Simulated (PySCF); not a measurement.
Gas-phase reaction: Si2H6 + 2 C3H4 (cyclic) ⇌ 2 CH3SiH + C4H6 (cyclic)

Computed with PySCF and rigid-rotor harmonic-oscillator thermochemistry at 1 bar. † marks an energy on the PBE0/def2-TZVP geometry and frequencies. MP2 and CCSD(T) freeze the core. All species are closed-shell singlets. CH3SiH: computed as isolated molecules; such fragments, hydroxides, amides, oligomers or adducts are transient or little studied in the gas. MP2 isn't extrapolated to the basis-set limit; its ΔH°(298 K) is -34.5 kJ in def2-SVP and -46.0 kJ in def2-TZVPP. CCSD(T) isn't extrapolated to the basis-set limit; its ΔH°(298 K) is -58.1 kJ in def2-SVP and -67.2 kJ in def2-TZVPP. The harmonic model lacks anharmonicity and excited electronic states, which grow with temperature; levels with a mode under 35 cm⁻¹ are left out. Internal rotation in Si2H6, CH3SiH is treated as a harmonic vibration of one conformer, which makes the entropy rough.

| level | ΔE electronic, kJ | ΔH°(298 K), kJ | ΔS°(298 K), J/K | ΔG°(600 K), kJ |
|---|---|---|---|---|
| BLYP/def2-TZVP† | -75 | -52 | 25 | -66 |
| CCSD(T)/def2-SVP† | -81 | -58 | 25 | -72 |
| M06-2X/def2-TZVP† | -70 | -47 | 25 | -61 |
| MP2/def2-SVP† | -58 | -34 | 25 | -49 |
| PBE/def2-TZVP† | -67 | -44 | 25 | -58 |
| PBE0/def2-SVP† | -71 | -48 | 25 | -62 |
| ωB97M-V/def2-TZVP† | -95 | -72 | 25 | -86 |
ΔH° is lowest at ωB97M-V/def2-TZVP† and highest at MP2/def2-SVP†. No reference value is set beside these.
